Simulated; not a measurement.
# SiS (SMILES [Si-]#[S+]) at HSE06/STO-3G

Aim: the energy change on altering one bond length of SiS at HSE06/STO-3G, from 2 runs. 

Program for the calculation: unnamed code.

48 further runs of the same task are left out: 13 that didn't finish, 35 set aside as unsound or not needed.

### 1 The structure to begin with

SiS has 2 atoms, charge 0, and is taken as a singlet. SMILES: `[Si-]#[S+]`. The bond length is the measured one.

Bond lengths: Si1–S2 1.929 Å.

### 2 The energy at HSE06/STO-3G

in.yaml

```yaml
basis:
  gaussian:
    orbitals: STO-3G
crystal:
  periodic: [false, false, false]
  atoms:
    - symbol: Si
      position_ang: [0.000000, 0.000000, 0.000000]
    - symbol: S
      position_ang: [0.000000, 0.000000, 1.929321]
hamiltonian:
  xc: hse06
accuracy: high
```

On the command line:

```console
$ dft run in.yaml --threads 1 --pin off --max-ram 2610MiB --events-out events.jsonl --progress --plain --runs-dir runs
```

Output:

```text
Warning: RAYON_NUM_THREADS=1 ignored (pool sized by the plan → 1); use --threads N
Functional definition: HSE06
  name "HSE06"
  parameter a = 0.25
  parameter omega = 0.11/bohr
  exchange = pbe_x - a*pbe_x_sr(omega) + a*exact_x_sr(omega)
  correlation = pbe_c
299 factors; integrals over basis functions are off by at most 1.2e-8 eV
50 factors; integrals over basis functions are off by at most 8.2e-10 eV
mean field evaluation 1: about -18491.3536 eV, gradient 2.2e1 eV
mean field evaluation 2: about -18456.7734 eV, gradient 9.5e1 eV
mean field evaluation 4: about -18493.6954 eV, gradient 7.5e-1 eV
mean field evaluation 8: about -18493.6847 eV, gradient 2.9e-2 eV
mean field evaluation 16: about -18493.6847 eV, gradient 6.9e-9 eV
mean field -18493.68465570 eV, -679.6303756272 hartree, gradient 6.6e-9 eV, S^2 0.000000; 0 other end points of the search recorded, 0 dependent functions left out
reference -18493.68465711 eV, -679.6303756789 hartree; 15, 15 occupied and 3, 3 virtual orbitals, 299 factors
Total energy: -18493.68465711 eV, -679.6303756789 hartree
```

It took 1.4 s on 1 thread of Arm Neoverse N1, shared host.

### 3 The distorted shape

run.yaml

```yaml
crystal:
  periodic: [false, false, false]
  atoms:
    - symbol: Si
      position_ang: [0.000000, 0.000000, -0.482379]
    - symbol: S
      position_ang: [0.000000, 0.000000, 1.929321]
basis:
  gaussian:
    orbitals: STO-3G
hamiltonian:
  xc: hse06
accuracy: high
```

On the command line:

```console
$ dft run run.yaml --threads 1 --pin off --max-ram 2610MiB --events-out events.jsonl --progress --plain --runs-dir runs
```

Output (excerpt; [...] marks lines left out):

```text
Warning: RAYON_NUM_THREADS=1 ignored (pool sized by the plan → 1); use --threads N
[... 6 set-up lines as earlier in the session ...]
291 factors; integrals over basis functions are off by at most 9.1e-9 eV
53 factors; integrals over basis functions are off by at most 1.4e-9 eV
mean field evaluation 1: about -18481.8963 eV, gradient 3.5e1 eV
mean field evaluation 2: about -18375.6781 eV, gradient 8.5e1 eV
mean field evaluation 4: about -18478.6864 eV, gradient 3.8e1 eV
mean field evaluation 8: about -18490.6808 eV, gradient 1.1e-1 eV
mean field -18490.68090464 eV, -679.5199898118 hartree, gradient 2.0e-8 eV, S^2 0.000000; 0 other end points of the search recorded, 0 dependent functions left out
reference -18490.68090610 eV, -679.5199898655 hartree; 15, 15 occupied and 3, 3 virtual orbitals, 291 factors
Total energy: -18490.68090610 eV, -679.5199898655 hartree
```

It took 1.4 s on 1 thread of Arm Neoverse N1, shared host.

### 4 What came out

At HSE06/STO-3G:

| quantity | value |
| --- | --- |
| first shape: total energy | -679.63038 Eh |
| distorted shape: total energy | -679.51999 Eh |
| energy change with the Si1–S2 bond stretched from 1.929 to 2.412 Å | 3.004 eV |

With the Si1–S2 bond stretched from 1.929 to 2.412 Å the energy rises by 3.00 eV (69 kcal/mol). The first shape isn't relaxed at this level, so the change isn't measured from a minimum. The minimal basis adds a large error of its own.
